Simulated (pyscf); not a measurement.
H₂Sb–S–SbH₂ (SMILES [SbH2][S][SbH2]) + H• (SMILES [H]) → SbH₂• (SMILES [SbH2]) + HS–SbH₂ (SMILES [SH][SbH2]), a substitution at S (doublet surface; S–Sb broken, H–S formed). PySCF, gas phase, ωB97X-D3(BJ)/def2-SVP geometries. Energies in kJ/mol from the separated reactants.

Small-basis levels: PySCF, no dispersion term, spherical d functions. AM1 to PM7: differences of heats of formation from MOPAC, which are fitted to 298 K values and so differ in kind from electronic energies by zero-point and thermal terms. Open shells are spin-unrestricted. 

| level | barrier | reaction energy |
|---|---|---|
| HF/6-31G*+LANL2DZ | 39.9 | -167.3 |
| MP2/6-31G*+LANL2DZ | 33.7 | -136.3 |
| SVWN5/6-31G*+LANL2DZ | -38.9 | -141.3 |
| PBE/6-31G*+LANL2DZ | -10.3 | -145.5 |
| M06-2X/6-31G*+LANL2DZ | 6.1 | -132.4 |
| B3LYP/6-311+G**+LANL2DZ | -6.7 | -176.4 |
| PM7 | 3.8 | -104.1 |
| ωB97M-D3(BJ)/def2-TZVP | 9.8 | -142.7 |

Against the last row the barrier runs from -48.7 (SVWN5/6-31G*+LANL2DZ) to +30.2 kJ/mol (HF/6-31G*+LANL2DZ). At SVWN5/6-31G*+LANL2DZ, PBE/6-31G*+LANL2DZ, B3LYP/6-311+G**+LANL2DZ this geometry lies under one side, so the entry may be no barrier of that level: it is a single point on another level's saddle. ωB97M-D3(BJ)/def2-TZVP has limits of its own. On the product side the descent ends in a complex, 17.9 kJ/mol under the separated species and 132.2 kJ/mol under the saddle at ωB97X-D3(BJ)/def2-TZVP. The last row of the table puts the separated products much further under the saddle than this level does, so its reaction energy is uncertain and no firm reference for the other rows. This is the saddle that the search found; another between the same sides may lie lower. The angle at the attacked S is 160°. In the def2 sets elements past Kr carry core potentials, without spin-orbit coupling.
